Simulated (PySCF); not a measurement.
**One shape, several levels: AlH2O (SMILES [O][AlH2])**

Wanted: a comparison of 6 runs (U-wB97X-V/STO-3G, UB2PLYP/STO-3G, UB3LYP/STO-3G, UM06-2X/STO-3G, UMP2/STO-3G, NEVPT2(11,10)/STO-3G) of AlH2O. The job is set up through a Python script.

Program for the calculation: PySCF 2.14.0.

7 further runs of the same task are left out: 7 set aside as unsound or not needed.

## 1. The structure to begin with

AlH2O has 4 atoms, charge 0, and is taken as a doublet. As SMILES, `[O][AlH2]`. The Al2–H3 distance was set to 3.473 Å, away from the relaxed value. At this shape a bond of the SMILES string is far longer than usual.

Bond lengths: O1–Al2 1.727 Å, Al2–H4 1.578 Å. Angles: O1–Al2–H4 115.8°.

## 2. The energy at U-wB97X-V/STO-3G (run 1)

The input, calc.py:

```python
from pyscf import gto, dft

mol = gto.M(
    atom='''
O        1.455662      -0.387466       2.596104
Al       1.404362       0.498734       1.114304
H       -1.149600      -0.360800      -1.076000
H        2.524162       1.595634       0.929404
''',
    spin=1,
    charge=0,
    basis='sto-3g',
    max_memory=1860,
    verbose=3,
)

mf = dft.UKS(mol)
mf.xc = 'wb97x-v'
mf.nlcgrids.level = 1
mf.conv_tol = 1e-10
mf.grids.level = 5
mf.kernel()
if not mf.converged:
    mf = mf.newton().run(mf.mo_coeff, mf.mo_occ)

e_tot = mf.e_tot
print('Final energy', e_tot)
```

Started as:

```
$ OMP_NUM_THREADS=1 python calc.py
```

What it wrote:

```text
converged SCF energy = -314.562133747473  <S^2> = 0.7502116  2S+1 = 2.0002116
Final energy -314.56213374747335
```

Wall time 18 s (1 thread of Arm Neoverse V2, shared host); peak memory 0.19 GiB.

## 3. A single-point energy at UB2PLYP/STO-3G (run 2)

The input, job.py:

```python
from pyscf import gto, dft, mp

mol = gto.M(
    atom='''
O      2.750803    -0.732205     4.905926
Al     2.653860     0.942471     2.105729
H     -2.172429    -0.681813    -2.033345
H      4.769975     3.015311     1.756319
''',
    unit='bohr',
    verbose=4,
    basis='sto-3g',
    max_memory=1860,
    spin=1,
)

mf = dft.UKS(mol)
mf.xc = '0.53*HF + 0.47*B88, 0.73*LYP'
mf.conv_tol = 1e-10
mf.grids.level = 5
mf.kernel()
if not mf.converged:
    mf = mf.newton().run(mf.mo_coeff, mf.mo_occ)

pt = mp.MP2(mf, frozen=6).run()
etot = mf.e_tot + 0.27 * pt.e_corr
print('PT2 part  %.8f' % (0.27 * pt.e_corr))
print('Final energy', etot)
```

Started as:

```
$ OMP_NUM_THREADS=1 python job.py
```

What it wrote:

```text
PySCF version 2.14.0

[INPUT] num. atoms = 4
[INPUT] num. electrons = 23
[INPUT] charge = 0
[INPUT] spin (= nelec alpha-beta = 2S) = 1
[INPUT] symmetry False subgroup None
[INPUT] Mole.unit = bohr
[INPUT] Symbol           X                Y                Z      unit          X                Y                Z       unit  Magmom
[INPUT]  1 O      1.455662259330  -0.387466199722   2.596104237660 AA    2.750803000000  -0.732205000000   4.905926000000 Bohr   0.0
[INPUT]  2 Al     1.404362232972   0.498734175153   1.114303799173 AA    2.653860000000   0.942471000000   2.105729000000 Bohr   0.0
[INPUT]  3 H     -1.149599919142  -0.360799901709  -1.075999835938 AA   -2.172429000000  -0.681813000000  -2.033345000000 Bohr   0.0
[INPUT]  4 H      2.524162066658   1.595633865036   0.929403989906 AA    4.769975000000   3.015311000000   1.756319000000 Bohr   0.0

nuclear repulsion = 40.7657056655996
number of shells = 10
number of NR pGTOs = 48
number of NR cGTOs = 16
basis = sto-3g
ecp = {}

[... 40 lines left out ...]
WARN: HOMO 0.194119186741692 >= LUMO 0.195092486033069
[... 66 lines left out ...]
converged SCF energy = -314.361844774338  <S^2> = 0.75018253  2S+1 = 2.0001825
[... 1 line left out ...]
******** <class 'pyscf.mp.ump2.UMP2'> ********
nocc = (np.int64(6), np.int64(5)), nmo = (10, 10)
frozen orbitals 6
E(UMP2) = -314.581254809597  E_corr = -0.219410035259301
E(SCS-UMP2) = -314.583865454686  E_corr = -0.222020680348463
E_corr(same-spin) = -0.0476208022646514
E_corr(oppo-spin) = -0.171789232994649
PT2 part  -0.05924071
Final energy -314.42108548385767
```

Wall time 4.2 s (1 thread of Arm Neoverse V2, shared host); peak memory 0.19 GiB.

Runs 3 to 5 aren't shown in full; the table further down has their settings and results.

## 4. A single-point energy at NEVPT2(11,10)/STO-3G (run 6)

The input, job.py:

```python
import numpy
from pyscf import gto, scf, mp, mcscf, mrpt

system = gto.M(
    atom='''
O      2.750803    -0.732205     4.905926
Al     2.653860     0.942471     2.105729
H     -2.172429    -0.681813    -2.033345
H      4.769975     3.015311     1.756319
''',
    basis='sto-3g',
    unit='bohr',
    spin=1,
    verbose=3,
    max_memory=1860,
)

mf = system.ROHF()
mf.conv_tol = 1e-10
mf.kernel()
if not mf.converged:
    mf = mf.newton().run(mf.mo_coeff, mf.mo_occ)

pt = mp.MP2(scf.addons.convert_to_uhf(mf)).run()
noons, natorbs = mcscf.addons.make_natural_orbitals(pt)
print('natural occupations', numpy.round(noons[:40], 4))
cas = mcscf.CASSCF(mf, 10, 11)
cas.fix_spin_(ss=0.75)
cas.natorb = True
cas.kernel(natorbs)
e_pt2 = mrpt.NEVPT(cas).kernel()
e_final = cas.e_tot + e_pt2
print('E(%s) = %.9f' % ('NEVPT2', e_final))
```

Started as:

```
$ OMP_NUM_THREADS=1 python job.py
```

What it wrote:

```text
converged SCF energy = -313.754525378961
E(UMP2) = -313.877422519249  E_corr = -0.122897140287582
E(SCS-UMP2) = -313.881032838436  E_corr = -0.12650745947475
natural occupations [2.     2.     1.9999 1.9995 1.9994 1.9994 1.9966 1.9872 1.9743 1.9717
 1.8756 1.0001 0.1277 0.0317 0.0248 0.0122]
CASSCF energy = -313.922540355613
CASCI E = -313.922540355613  E(CI) = -27.1690444960075  S^2 = 0.7500000
Sr    (-1)',   E = -0.00000000000000
Si    (+1)',   E = -0.00080951866690
Sijrs (0)  ,   E = 0.00000000000000
Sijr  (+1) ,   E = -0.00000000000000
Srsi  (-1) ,   E = -0.00000000000000
Srs   (-2) ,   E = 0.00000000000000
Sij   (+2) ,   E = -0.00499107181745
Sir   (0)' ,   E = -0.00000000000000
Nevpt2 Energy = -0.005800590484349
E(NEVPT2) = -313.928340946
```

Run time: 33 s. Hardware: 1 thread of Arm Neoverse V2, shared host; peak memory 0.16 GiB.

## 5. The series

| run | level | nlc grid | frozen core orbitals | energy (Eh) | dipole moment (D) of the reference | HOMO energy (eV) | LUMO energy (eV) | wall time |
| --- | --- | --- | --- | --- | --- | --- | --- | --- |
| 1 | U-wB97X-V/STO-3G | 1 | – | -314.562134 | 3.10 | -4.52 | 4.02 | 18 s |
| 2 | UB2PLYP/STO-3G | – | 6 | -314.421085 | 3.15 | -3.50 | 3.08 | 4.2 s |
| 3 | UB3LYP/STO-3G | – | – | -314.644009 | 2.85 | -2.10 | 1.23 | 4.5 s |
| 4 | UM06-2X/STO-3G | – | – | -314.628359 | 3.13 | -3.65 | 2.76 | 6 s |
| 5 | UMP2/STO-3G | – | 6 | -313.870377 | 3.33 | -5.22 | 5.89 | 0.58 s |
| 6 | NEVPT2(11,10)/STO-3G | – | – | -313.928341 | 3.33 | – | – | 33 s |

## 6. Results

```
                                   quantity          value
                        run 6: total energy  -313.92834 Eh
run 6: dipole moment (Hartree–Fock density)         3.33 D
```

What this shows: Over runs 1, 2, 3, 4 the dipole moment (its size) runs from 2.85 D (UB3LYP/STO-3G) to 3.15 D (UB2PLYP/STO-3G). A double hybrid's value is that of its SCF part. Totals of different functionals can't be ranked against each other. In runs 1, 2, 3, 4, 5, 6 the basis is minimal, so the values are rough. All runs together took 66 s, the longest 33 s.
